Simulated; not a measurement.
Breaking the O1–H2 bond and 1 like it together in H2O (SMILES O) (multiplicity 1 held, fragments rigid). Energies count from the point at 0.963 Å.
Geometry at that point (charge 0, multiplicity 1):
```xyz
3

O     -0.001     0.117     0.000
H     -0.763    -0.471     0.000
H      0.767    -0.464     0.000
```

R- and RO- levels are restricted; in cc, def2 and unpolarised 6-31G sets they are followed outwards from rest. Unrestricted levels (U-) break spin symmetry where that is lower. Full CI gives the lowest state of the spin. Curves can end on different states.

Correlated levels freeze the cores.

Run with an electronic-structure code (Gaussian basis) for Hartree–Fock, density functionals and correlated methods. Each number belongs to the level named beside it.

Energies in kJ/mol.

```tsv
R (Å)	U-HF/6-31G	U-MP2/6-31G	U-CCSD/6-31G	R-CCSDT/6-31G	R-CCSDT(Q)/6-31G	FCI/6-31G
0.770	287	334	334	335	336	336
0.866	50	73	74	74	75	75
0.963	0	0	0	0	0	0
1.059	?	23	22	21	21	21
1.155	141	94	90	88	87	87
1.300	?	236	223	218	216	216
1.444	441	506	360	347	345	345
1.685	?	670	551	523	520	521
1.925	534	721	667	631	633	637
2.214	541	741	724	669	719	707
2.599	543	747	742	653	861	738
3.081	544	749	745	630	1091	747
```

Fill in the missing entries.


- 1.685, U-HF/6-31G: 513
- 1.059, U-HF/6-31G: 47
- 1.300, U-HF/6-31G: 318

Doubts at one or more of the structures used: a spin-contaminated determinant (U-HF/6-31G, U-MP2/6-31G, U-CCSD/6-31G); T1 above 0.05 (U-CCSD/6-31G, R-CCSDT/6-31G, R-CCSDT(Q)/6-31G); the program's own flag: large difference (U-CCSD/6-31G); a restricted determinant that unrestricted orbitals would lower (R-CCSDT/6-31G, R-CCSDT(Q)/6-31G); other coupled-cluster roots lie near (R-CCSDT/6-31G, R-CCSDT(Q)/6-31G).

The program is a code for electronic structure.
